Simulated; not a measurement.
in.yaml

```yaml
crystal:
  periodic: [false, false, false]
  atoms:
    - {symbol: N, position_ang: [-2.036689, 0.025300, -0.018825]}
    - {symbol: H, position_ang: [-2.333969, 0.993134, -0.018825]}
    - {symbol: H, position_ang: [-2.333968, -0.376999, 0.861435]}
    - {symbol: H, position_ang: [-1.024229, 0.025300, -0.018825]}
    - {symbol: Si, position_ang: [1.097311, 0.025300, -0.018825]}
    - {symbol: H, position_ang: [1.709491, -0.848984, 1.071187]}
    - {symbol: H, position_ang: [1.709491, -0.848984, -1.108837]}
basis:
  gaussian: {orbitals: cc-pVDZ}
correlation: {method: fic_mrcisd_q, electrons: all, active_space: {window: {electrons: 2, orbitals: 2}, states: [{multiplicity: 1, weights: [1, 1]}], root: 2}}
```

```sh
$ dft run in.yaml --threads 1 --pin off --events-out ev --progress --plain --max-ram 2393MiB
```

Problem. One thing in this input was set wrong on purpose, beside settings that are merely unusual. What is the gravest fault, and what does the program do?

Solution. Root beyond the states. How the run ends: refused.
```
Error: the active space averages no state 2, counted from zero
```

Time and hardware: the run behind this (7 atoms in its input) lasted 0.03 s of wall time on one thread of Intel Xeon Platinum 8488C. The host was shared, and the program was a development build.
